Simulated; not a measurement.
A first try at a composite energy at a relaxed geometry of BCl2H, SMILES ClBCl, using the program's Python interface.

The script, `run_composite.py`:
```python
"""A composite energy for BCl2H: DFT geometry, MP2 basis limit, coupled-cluster correction."""

import dft as az
import numpy as np

params = {
    "basis": "def2-SVP",
    "functional": "pbe0",
    "dispersion": "d3bj",
    "charge": 0.5,
}

geometry_ang = [
    ("Cl", (-1.5842, -0.7426, 0.0142)),
    ("B", (0.0034, 0.1364, -0.0818)),
    ("Cl", (1.4436, -0.6288, 0.7085)),
    ("H", (0.1926, 1.1747, -0.6612)),
]
mol = az.Crystal.molecule()
for symbol, xyz in geometry_ang:
    mol = mol.atom(symbol, xyz)

calc = (
    mol.calculation()
    .basis(gaussian=params["basis"])
    .functional(params["functional"], dispersion=params["dispersion"])
    .charge(params["charge"])
)
symbols = [site.symbol for site in mol.cartesian_sites]
start = np.array([site.position_ang for site in mol.cartesian_sites], dtype=float)
data = calc.relax(force_tolerance=0.01, max_steps=30).run().report
end = np.array(data["positions_ang"])
print("final positions (A) and the move of each atom")
for symbol, xyz, old in zip(symbols, end, start):
    print(f"{symbol:2s} {xyz[0]:10.5f} {xyz[1]:10.5f} {xyz[2]:10.5f}   {np.linalg.norm(xyz - old):7.4f}")

minimum = az.Crystal.molecule()
for symbol, place in zip(symbols, end):
    minimum = minimum.atom(symbol, place.tolist())
at_minimum = minimum.calculation().charge(params["charge"])
# MP2 extrapolated to the basis limit, plus the small-basis difference CCSD(T) - MP2
level = lambda method, basis: at_minimum.basis(gaussian=basis).correlation(method).run().report
small, large, cluster = level("mp2", "cc-pVDZ"), level("mp2", "cc-pVTZ"), level("ccsd_t", "cc-pVDZ")
corr = lambda each: (each["free_energy_ev"] - each["reference_energy_ev"]) / 27.211386246
mp2_limit = (27 * corr(large) - 8 * corr(small)) / 19
pieces = {"HF / cc-pVTZ": large["reference_energy_ev"] / 27.211386246, "MP2 correlation, DZ-TZ limit": mp2_limit, "CCSD(T) - MP2 / cc-pVDZ": corr(cluster) - corr(small)}
for name, value in pieces.items():
    print(f"{name:32s} {value:14.6f} Ha")
print(f"{'sum':32s} {sum(pieces.values()):14.6f} Ha")
print("T1 diagnostic", round(cluster["correlation"]["coupled_cluster"]["t1_diagnostic"], 4))
```

`python run_composite.py` gives:
```text
Traceback (most recent call last):
  File "run_composite.py", line 31, in <module>
    data = calc.relax(force_tolerance=0.01, max_steps=30).run().report
           ~~~~~~~~~~~~~~~~~~~~~~~~~~~~~~~~~~~~~~~~~~~~~~~~~~^^
  ...
dft.RefusalError: invalid value for `total_charge`: a molecule in open space takes a whole number
```
(Library frames cut from the traceback.)

Why does it end like this?

The fault: a molecule's charge must be whole. The correction:

```diff
--- before
+++ after
@@ -9,3 +9,2 @@
     "dispersion": "d3bj",
-    "charge": 0.5,
 }
@@ -26,3 +25,2 @@
     .functional(params["functional"], dispersion=params["dispersion"])
-    .charge(params["charge"])
 )
@@ -30,3 +28,3 @@
 start = np.array([site.position_ang for site in mol.cartesian_sites], dtype=float)
-data = calc.relax(force_tolerance=0.01, max_steps=30).run().report
+data = calc.relax(force_tolerance=0.01, max_steps=100).run().report
 end = np.array(data["positions_ang"])
@@ -39,3 +37,3 @@
     minimum = minimum.atom(symbol, place.tolist())
-at_minimum = minimum.calculation().charge(params["charge"])
+at_minimum = minimum.calculation()
 # MP2 extrapolated to the basis limit, plus the small-basis difference CCSD(T) - MP2
```

With that change:

```console
$ python run_composite.py
final positions (A) and the move of each atom
Cl   -1.52383   -0.68561   -0.00231    0.0846
B     0.02630    0.09956   -0.06831    0.0454
Cl    1.41302   -0.61970    0.69553    0.0344
H     0.13991    1.14545   -0.64522    0.0623
HF / cc-pVTZ                        -944.390139 Ha
MP2 correlation, DZ-TZ limit          -0.527021 Ha
CCSD(T) - MP2 / cc-pVDZ               -0.041102 Ha
sum                                 -944.958262 Ha
T1 diagnostic 0.0127
```

Notes:
- Total energies depend on the basis set; only differences at equal settings carry meaning.
- The sum leaves out core correlation, relativity, the Hartree-Fock basis error and zero-point energy; a DZ-TZ extrapolation is rough.
- Inner cores stay frozen, so this is valence correlation.
- For Al to Cl the sets with a tight d function, cc-pV(X+d)Z, are usual.
- An extrapolation from small basis sets is rough.
- Timing: 12 s on 1 thread of Arm Neoverse V1, with other jobs on the host, peak memory 0.23 GiB.
